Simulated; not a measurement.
## MP2, SCS-MP2 and SOS-MP2 from spin components

System: CHO (SMILES [CH-]=O), charge -1, singlet, at the geometry of the source list (a gas-phase anion, which may not be bound at this level). Level: MP2/3-21G. Sums are taken with unrounded values, so a last digit can differ.

Input for the program:
Input:
```yaml
crystal:
  periodic: [false, false, false]
  atoms:
    - {symbol: O, position_ang: [0.00000000, 0.31146300, 1.00926000]}
    - {symbol: C, position_ang: [0.00000000, 0.31146300, -0.21085500]}
    - {symbol: H, position_ang: [0.00000000, -0.62292700, -0.79840500]}
basis:
  gaussian:
    orbitals: 3-21G.json
total_charge: -1
magnetization: {spin_polarized: false}
correlation: {method: mp2}
```
The basis file holds 3-21G in the JSON format of the Basis Set Exchange.

It gave an SCF energy of -112.526090 Eh, a same-spin correlation energy of -0.048926 Eh and an opposite-spin one of -0.150032 Eh.

Q: Work out the MP2, SCS-MP2 (6/5 and 1/3) and SOS-MP2 (1.3 and 0) correlation and total energies.

A: MP2: -0.150032 + (-0.048926) = -0.198958 Eh, total -112.725048 Eh, as the program printed. SCS-MP2: 1.2 × (-0.150032) + (-0.048926)/3 = -0.196347 Eh, total -112.722437 Eh. SOS-MP2: 1.3 × (-0.150032) = -0.195042 Eh, total -112.721132 Eh. Opposite spins carry 75 % of the MP2 correlation; same-spin pairs are already kept apart by exchange.
